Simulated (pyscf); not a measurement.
Addition across a multiple bond or ene-type step: HC≡C–CH₃ (SMILES C#CC) + HCl (SMILES Cl) → H₃C–CH=CH–Cl (SMILES CC=CCl)

Gas phase, singlet surface, charge 0. Bonds broken: Cl8–H9. Bonds formed: C2–H9, C3–Cl8. Optimised with ωB97X-D3(BJ)/def2-SVP in PySCF. MP2 and CC: frozen core, UHF for open shells. ΔMP2 is the change of the MP2 total energy from the triple- to the quadruple-zeta basis.

Transition state (Å):

```xyz
9

C      0.4411     0.0002    -0.7019
C     -0.4249     0.0800     0.4984
C     -1.4381    -0.2022     1.1759
H      0.0072    -0.6628    -1.4635
H      0.5748     1.0047    -1.1292
H      1.4346    -0.3761    -0.4170
H     -2.3460    -0.5116     1.6733
Cl    -0.8765     1.1687     3.1529
H     -0.2122     0.7588     1.5568
```

One imaginary mode, 1625i cm⁻¹; descent along it reached the two sides named, in the forms told below.

```tsv
bond	change	reactant side (Å)	saddle	product side
Cl8–H9	breaks	1.292	1.777	2.8
C2–H9	forms	2.311	1.275	1.096
C3–Cl8	forms	3.7	2.470	1.733
```

Electronic energies relative to the separated reactants (eV):

```csv
level,barrier,reaction energy,reverse barrier
ωB97X-D3(BJ)/def2-TZVP,1.91,-1.45,3.36
PBE/def2-TZVP,1.55,-1.42,2.97
r²SCAN/def2-TZVP,1.65,-1.43,3.09
B3LYP-D3(BJ)/def2-TZVP,1.78,-1.33,3.11
PBE0-D3(BJ)/def2-TZVP,1.69,-1.53,3.22
M06-2X/def2-TZVP,1.97,-1.31,3.27
ωB97M-D3(BJ)/def2-TZVP,1.92,-1.30,3.22
HF/def2-TZVP,2.46,-1.06,3.52
MP2/def2-QZVPP,2.13,-1.20,3.33
CCSD/def2-TZVPP,2.25,-1.19,3.44
CCSD(T)/def2-TZVPP,2.13,-1.22,3.35
CCSD(T)/def2-TZVPP + ΔMP2(QZVPP),2.06,-1.23,3.29
```

With CCSD(T)/def2-TZVPP + ΔMP2(QZVPP) energies and thermal terms (ideal gas, 1 atm, RRHO with modes under 100 cm⁻¹ raised to 100, one conformer, R ln 2 for rigid chiral ones), in eV:

```tsv
T (K)	ΔH‡	ΔG‡	ΔH	ΔG
298	2.01	2.38	-1.06	-0.64
600	2.01	2.75	-1.08	-0.21
900	2.03	3.12	-1.07	+0.23
1200	2.05	3.48	-1.04	+0.66
```

On the reactant side the descent ends in a complex, 0.20 eV under the separated species and 2.11 eV under the saddle at ωB97X-D3(BJ)/def2-TZVP. The same reactants have a lower exit, to H₂C=C(CH₃)–Cl (barrier +1.63 eV at ωB97M-D3(BJ), against +1.92 eV here). This is the saddle that the search found; another between the same sides may lie lower. The CCSD(T) − MP2 part came from the unnamed code, without density fitting, on the same reference.
